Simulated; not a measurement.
# doublet [C2H4F2]−: levels of theory compared

We compute a comparison of 5 runs (U-r2SCAN/def2-SVPD, UPBE0/def2-SVPD, USVWN5/def2-SVPD, UMP2/def2-SVPD, UCCSD/def2-SVPD) of doublet [C2H4F2]−. 

Program for the calculation: unnamed code.

### 1 The system as given

[C2H4F2]−: 8 atoms, total charge -1, spin state doublet. As SMILES of the parent species, `FCCF`. The coordinates come from a PBE0-D4/def2-TZVP relaxation. This is one conformer, not always the lowest. That shape belongs to the parent species and isn't relaxed for this state.

Bond lengths: F1–C2 1.378 Å, C2–C3 1.498 Å, C3–F4 1.378 Å, C2–H5 1.094 Å, C2–H6 1.095 Å, C3–H7 1.095 Å, C3–H8 1.094 Å. Some angles: F1–C2–C3 110.9°, C2–C3–F4 110.9°, F1–C2–H5 108.2°, F1–C2–H6 108.3°, C3–C2–H5 110.5°, C3–C2–H6 109.4°, C2–C3–H7 109.4°, C2–C3–H8 110.5°, F4–C3–H7 108.3°, F4–C3–H8 108.2°.

### 2 The energy at U-r2SCAN/def2-SVPD (run 1)

Contents of in.yaml:

```yaml
crystal:
  periodic: [false, false, false]
  atoms:
    - {symbol: F, position_ang: [-1.312370, 0.775570, 0.874010]}
    - {symbol: C, position_ang: [-0.115750, 0.716060, 0.193200]}
    - {symbol: C, position_ang: [0.217900, -0.696080, -0.177380]}
    - {symbol: F, position_ang: [-0.618130, -1.153280, -1.172850]}
    - {symbol: H, position_ang: [-0.201180, 1.337840, -0.702830]}
    - {symbol: H, position_ang: [0.670250, 1.117960, 0.841860]}
    - {symbol: H, position_ang: [1.248900, -0.742470, -0.544780]}
    - {symbol: H, position_ang: [0.110390, -1.355610, 0.688780]}
basis:
  gaussian: {orbitals: def2-SVPD}
total_charge: -1
magnetization: {spin_polarized: true, initial_magnetization: 1}
hamiltonian: {xc: {name: r2SCAN}}
accuracy: high
output: {orbitals: {seedname: orbitals}}
```

The run is started by

```sh
$ dft run in.yaml --threads 1 --pin off --max-ram 3480MiB --events-out events.jsonl --progress --plain --runs-dir runs
```

What it wrote:

```text
Warning: RAYON_NUM_THREADS=1 ignored (pool sized by the plan → 1); use --threads N
Functional definition: r2SCAN
  name "r2SCAN"
  parameter k0 = 0.174
  parameter k1 = 0.065
  parameter a1 = 4.9479
  exchange = r2scan_x(k0 = k0, k1 = k1, a1 = a1)
  correlation = r2scan_c
2408 factors; integrals over basis functions are off by at most 3.2e-9 eV
mean field evaluation 1: about -7559.1517 eV, gradient 2.5e1 eV
mean field evaluation 2: about -7555.9323 eV, gradient 4.1e1 eV
mean field evaluation 4: about -7561.8661 eV, gradient 7.9e-1 eV
mean field evaluation 8: about -7561.8760 eV, gradient 5.2e-2 eV
mean field evaluation 16: about -7561.8761 eV, gradient 7.6e-5 eV
mean field evaluation 32: about -7561.7657 eV, gradient 2.1e0 eV
mean field -7561.87606097 eV, -277.8938196169 hartree, gradient 3.6e-8 eV, S^2 0.750730; 3 other end points of the search recorded, 0 dependent functions left out
reference -7561.87606460 eV, -277.8938197502 hartree; 18, 17 occupied and 100, 101 virtual orbitals, 2408 factors
Total energy: -7561.87606460 eV, -277.8938197502 hartree
```

Run time: 13 s. Hardware: 1 thread of AMD EPYC 9R45 (Zen 5), shared host; peak memory 0.57 GiB.

### 3 A single-point energy at UPBE0/def2-SVPD (run 2)

Contents of job.yaml:

```yaml
crystal:
  periodic: [false, false, false]
  atoms:
    - {symbol: F, position_ang: [-1.312370, 0.775570, 0.874010]}
    - {symbol: C, position_ang: [-0.115750, 0.716060, 0.193200]}
    - {symbol: C, position_ang: [0.217900, -0.696080, -0.177380]}
    - {symbol: F, position_ang: [-0.618130, -1.153280, -1.172850]}
    - {symbol: H, position_ang: [-0.201180, 1.337840, -0.702830]}
    - {symbol: H, position_ang: [0.670250, 1.117960, 0.841860]}
    - {symbol: H, position_ang: [1.248900, -0.742470, -0.544780]}
    - {symbol: H, position_ang: [0.110390, -1.355610, 0.688780]}
basis:
  gaussian: {orbitals: def2-SVPD}
magnetization: {spin_polarized: true, initial_magnetization: 1}
hamiltonian: {xc: {name: PBE0}}
accuracy: high
total_charge: -1
output: {orbitals: {seedname: orbitals}}
```

The run is started by

```sh
$ dft run job.yaml --threads 1 --pin off --max-ram 3480MiB --events-out events.jsonl --progress --plain --runs-dir runs
```

What it wrote:

```text
Warning: RAYON_NUM_THREADS=1 ignored (pool sized by the plan → 1); use --threads N
Functional definition: PBE0
  name "PBE0"
  parameter a = 0.25
  parameter kappa = 0.804
  parameter beta = 0.06672455060314922
  exchange = (1 - a)*pbe_x(kappa = kappa, mu = beta*pi^2/3) + a*exact_x
  correlation = pbe_c(beta = beta)
2408 factors; integrals over basis functions are off by at most 3.2e-9 eV
mean field evaluation 1: about -7556.1123 eV, gradient 2.1e1 eV
mean field evaluation 2: about -7555.4053 eV, gradient 2.7e1 eV
mean field evaluation 4: about -7557.7478 eV, gradient 6.6e-1 eV
mean field evaluation 8: about -7557.9044 eV, gradient 9.9e-2 eV
mean field evaluation 16: about -7557.9045 eV, gradient 4.9e-4 eV
mean field evaluation 32: about -7557.9045 eV, gradient 2.4e-8 eV
mean field -7557.90447518 eV, -277.7478665311 hartree, gradient 2.4e-8 eV, S^2 0.750317; 3 other end points of the search recorded, 0 dependent functions left out
reference -7557.90447764 eV, -277.7478666215 hartree; 18, 17 occupied and 100, 101 virtual orbitals, 2408 factors
Total energy: -7557.90447764 eV, -277.7478666215 hartree
```

Wall time 9.3 s (1 thread of AMD EPYC 9R45 (Zen 5), shared host); peak memory 0.54 GiB.

Runs 3 to 4 aren't shown in full; the table further down has their settings and results.

### 4 A single-point energy at UCCSD/def2-SVPD (run 5)

Contents of molecule.yaml:

```yaml
crystal:
  periodic: [false, false, false]
  atoms:
    - {symbol: F, position_ang: [-1.312370, 0.775570, 0.874010]}
    - {symbol: C, position_ang: [-0.115750, 0.716060, 0.193200]}
    - {symbol: C, position_ang: [0.217900, -0.696080, -0.177380]}
    - {symbol: F, position_ang: [-0.618130, -1.153280, -1.172850]}
    - {symbol: H, position_ang: [-0.201180, 1.337840, -0.702830]}
    - {symbol: H, position_ang: [0.670250, 1.117960, 0.841860]}
    - {symbol: H, position_ang: [1.248900, -0.742470, -0.544780]}
    - {symbol: H, position_ang: [0.110390, -1.355610, 0.688780]}
basis:
  gaussian: {orbitals: def2-SVPD}
total_charge: -1
magnetization: {spin_polarized: true, initial_magnetization: 1}
correlation: {method: ccsd, frozen_orbitals: {C: 1, F: 1, H: 0}}
accuracy: high
scf: {omitted_lower_state_checks: [cluster_reference, increment]}
```

The run is started by

```sh
$ dft run molecule.yaml --threads 1 --pin off --max-ram 3480MiB --events-out events.jsonl --progress --plain --runs-dir runs
```

What it wrote, cut to the lines that bear on the results:

```text
Warning: RAYON_NUM_THREADS=1 ignored (pool sized by the plan → 1); use --threads N
Functional definition: HF
  name "HF"
[...]
2408 factors; integrals over basis functions are off by at most 3.2e-9 eV
[...]
mean field -7527.67872223 eV, -276.6370905979 hartree, gradient 1.9e-8 eV, S^2 0.750867; 6 other end points of the search recorded, 0 dependent functions left out
4 core orbitals not correlated: weight in the atoms' cores, before any rotation towards them, 1.000 or more for the frozen orbitals, at most 0.000 for the correlated occupied ones
reference -7527.67872223 eV, -276.6370905979 hartree; 14, 13 occupied and 100, 101 virtual orbitals, 2408 factors
second order -18.82948346 eV of doubles, -0.00000000 eV of singles
cycle   1  -19.12129614 eV  change   -2.9e-1 eV  update   1.1e-1
[...]
cycle  26  -19.69593704 eV  change   -1.0e-9 eV  update   1.1e-9
Total energy: -7547.37465927 eV, -277.3609029338 hartree
Checks for a lower state left out: cluster_reference, increment
```

It took 53 s on 1 thread of AMD EPYC 9R45 (Zen 5), shared host; peak memory 2.9 GiB.

### 5 All runs side by side

| run | level | frozen core orbitals | energy (Eh) | HOMO energy (eV) | LUMO energy (eV) | ⟨S²⟩ | wall time |
| --- | --- | --- | --- | --- | --- | --- | --- |
| 1 | U-r2SCAN/def2-SVPD | – | -277.893820 | 3.43 | 4.40 | 0.751 | 13 s |
| 2 | UPBE0/def2-SVPD | – | -277.747867 | 3.08 | 4.60 | 0.750 | 9.3 s |
| 3 | USVWN5/def2-SVPD | – | -276.041965 | 3.35 | 3.83 | 0.750 | 3.6 s |
| 4 | UMP2/def2-SVPD | 4 | -277.329061 | – | – | 0.751 | 4.5 s |
| 5 | UCCSD/def2-SVPD | 4 | -277.360903 | – | – | 0.751 | 53 s |

### 6 Results

| quantity | value |
| --- | --- |
| run 5: total energy | -277.36090 Eh |
| run 5: correlation energy (4 core orbitals frozen) | -723.8 mEh |
| run 5: ⟨S²⟩ of the reference determinant | 0.751 |
| run 5: T1 diagnostic | 0.017 |

In words: Totals of different functionals can't be ranked against each other. In runs 1, 2, 3 the HOMO lies above zero, so the outermost electron may be held by the basis alone. All runs together took 83 s, the longest 53 s.
